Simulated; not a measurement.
Two isomers of C5H10: A = `C/C=C/CC`, B = `C[C@H]1C[C@@H]1C`.

Program: an electronic-structure code. Geometries: PBE0-D4/def2-TZVP. ΔE: electronic, gas phase. CBS: MP2 limit from def2 TZ/QZ plus the TZ coupled-cluster correction, frozen cores. Functionals use def2-TZVPP. B3LYP here is the variant with VWN-RPA as its local correlation; programs differ in this. Each species was taken in one conformer, which may not be the lowest.

A:

Z-matrix (Å, degrees):
```
C
C 1 1.490
H 1 1.095 2 111.2
H 1 1.092 2 111.4 3 -120.7
H 1 1.095 2 111.2 3 118.6
C 2 1.327 1 125.2 3 120.0
H 2 1.090 1 116.4 3 -59.8
C 6 1.492 2 125.3 1 179.5
H 6 1.091 2 118.6 1 0.5
C 8 1.525 6 112.6 2 -119.2
H 8 1.094 6 109.4 2 3.4
H 8 1.097 6 109.3 2 119.7
H 10 1.093 8 111.1 6 -58.1
H 10 1.093 8 111.3 6 -178.1
H 10 1.092 8 110.9 6 61.5
```

B:

```xyz
15

C    -1.504   -0.536   -1.199
C    -0.718    0.168   -0.131
C    -0.283   -0.575    1.098
C     0.731   -0.141    0.081
C     1.708    0.950    0.408
H    -1.385   -0.048   -2.171
H    -2.572   -0.555   -0.963
H    -1.172   -1.572   -1.305
H    -0.993    1.207    0.027
H    -0.297   -0.053    2.048
H    -0.532   -1.628    1.163
H     1.127   -0.935   -0.548
H     2.073    1.445   -0.497
H     2.575    0.562    0.950
H     1.241    1.712    1.037
```

(1) Which isomer does CCSD(T)/CBS put lower? Give the gap. (An estimate is asked.)

(2) Give E(B) − E(A) in kJ/mol with ωB97M-V, PBE-D4, HF/def2-TZVPP, B3LYP, PBE0-D4, CCSD(T)/def2-TZVPP, MP2/def2-TZVPP. (Estimate.)

Largest T1 diagnostic: 0.009.

## Answers

(1) Computed: A, by 26.4 kJ/mol.

(2) Computed: ωB97M-V 19.4, PBE-D4 19.2, HF/def2-TZVPP 38.7, B3LYP 36.2, PBE0-D4 12.5, CCSD(T)/def2-TZVPP 25.3, MP2/def2-TZVPP 14.5. None reverses the order clearly.

In def2-TZVPP, CCSD(T) changes the Hartree–Fock value by −13.4 kJ/mol (the triples alone add +0.6 kJ/mol) and MP2 changes it by −24.3 kJ/mol. From PBE to PBE0 (25 % exact exchange), in def2-TZVPP and without D4, E(B) − E(A) moves by −6.9 kJ/mol.

Wall times of runs on species here (15 atoms): PBE-D4/def2-TZVPP single point (2 runs), 1.8 to 5 s each; PBE0-D4/def2-TZVPP single point (2 runs), 1.8 to 5.5 s each; B97M-V/def2-TZVPP single point, 4.8 s; PBE0-D4/def2-TZVP relaxation (2 runs), 12 to 32 s each; PBE0-D4/def2-TZVP vibrational analysis, 2.1 min; CCSD(T)/def2-TZVPP single point (2 runs), 2.6 to 20 min each. They ran on 4 threads of Arm Neoverse N1 or Intel Xeon 6975P-C. The hosts were shared, and the program was a development build.
